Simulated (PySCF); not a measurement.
Lewis adducts of Al(F)3. Isolated molecules, 0 K electronic values unless said otherwise. One relaxed conformer stands for each flexible species; it need not be the lowest. Strings in code marks are SMILES.

The HOMO from two functionals at the same geometries (B3LYP-D3(BJ)/def2-SVP), both in PySCF: PBE-D3(BJ)/def2-TZVP and B3LYP-D3(BJ)/def2-TZVP. B3LYP has the VWN-RPA correlation part, as in Gaussian. 

| species | PBE-D3(BJ)/def2-TZVP (eV) |
|---|---|
| free Lewis acid (`[F][Al]([F])[F]`) | -9.61 |
| adduct with NH3 | -8.26 |
| free base H2O (`O`) | -6.97 |
| adduct with N(CH3)3 ([Al(F)3(N(CH3)3)]) | -7.87 |
| free base N(CH3)3 | -4.74 |
| adduct with O(CH3)2 ([Al(F)3(O(CH3)2)]) | -8.07 |
| free base O(CH3)2 (`COC`) | -5.84 |
| free base pyridine (`c1ccncc1`) | -5.84 |
| adduct with CH3CN | -7.93 |
| free base CH3CN | -8.07 |

**Question.** What does B3LYP-D3(BJ)/def2-TZVP give for each?

**Answer.** 
- free Lewis acid (`[F][Al]([F])[F]`): -11.40
- adduct with NH3: -10.03
- free base H2O (`O`): -8.61
- adduct with N(CH3)3 ([Al(F)3(N(CH3)3)]): -9.17
- free base N(CH3)3: -5.89
- adduct with O(CH3)2 ([Al(F)3(O(CH3)2)]): -9.55
- free base O(CH3)2 (`COC`): -7.21
- free base pyridine (`c1ccncc1`): -7.16
- adduct with CH3CN: -9.68
- free base CH3CN: -9.19
Over these rows, drawn at random from the members with no instability flagged (it was tested for open shells, ions and some series alone), PBE minus B3LYP-D3(BJ): mean +1.47 eV, from +1.12 eV to +1.79 eV.
